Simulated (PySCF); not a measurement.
A species of formula C7H6N2 has this rotational fingerprint, computed with CAM-B3LYP/def2-SVPD in PySCF (dipole) on a GFN2-xTB geometry, gas phase:

- Rotational constants: A = 5627, B = 1009, C = 856.1 MHz
- Dipole components: |μa| = 6.90 D, |μb| = 0.00 D, |μc| = 0.66 D
- Inertial defect: -0.20 u·Å²
- κ: -0.94

**Question.** Which candidate fits, each taken in the one conformer that was computed?
A. 6-methylpyridine-2-carbonitrile, `Cc1cccc(C#N)n1`
B. `CC#Cc1cncnc1`
C. `n1cn2ccccc2c1`
D. ABN (`c1c(ccc(c1)N)C#N`)
E. `[H]/[N:6]=[C:5]([C:4]#[C:3][C:2]#[CH:1])/[CH:7]=[N:8]\[CH3:9]` with C4–C5–C7–N8 -179°

**Answer.** D. It is N#Cc1ccc(N)cc1, a near-prolate asymmetric top. The candidates at the same level (rigid rotor, commonest isotopes):

| SMILES | A (MHz) | B (MHz) | C (MHz) | μa (D) | μb (D) | μc (D) | Δ (u·Å²) | point group | rotor |
| --- | --- | --- | --- | --- | --- | --- | --- | --- | --- |
| [H]/N=C(C#CC#C)/C=N\C | 7469 | 615.2 | 570.4 | 2.90 | 1.11 | 0.02 | -3.12 | – | near-prolate asymmetric top |
| c1ccn2cncc2c1 | 4114 | 1708 | 1207 | 3.39 | 0.87 | 0.00 | 0.00 | Cs | asymmetric top |
| CC#Cc1cncnc1 | 5945 | 847.0 | 744.8 | 3.35 | 0.00 | 0.00 | -3.17 | near Cs | near-prolate asymmetric top |
| Cc1cccc(C#N)n1 | 3329 | 1288 | 934.1 | 5.13 | 3.03 | 0.00 | -3.13 | Cs | asymmetric top |
| N#Cc1ccc(N)cc1 | 5627 | 1009 | 856.1 | 6.90 | 0.00 | 0.66 | -0.20 | near C2v | near-prolate asymmetric top |

`c1ccn2cncc2c1` has B 69 % too high; `CC#Cc1cncnc1` has B 16 % too low; `[H]/N=C(C#CC#C)/C=N\C` has B 39 % too low; `Cc1cccc(C#N)n1` has A 41 % too low. No structure here is proved a minimum.

Cost: 5 timed runs behind this (TDDFT CAM-B3LYP/def2-SVPD; inputs of 15 atoms) needed 38 to 88 s of wall time each (median 52 s), on one thread (processor not recorded).
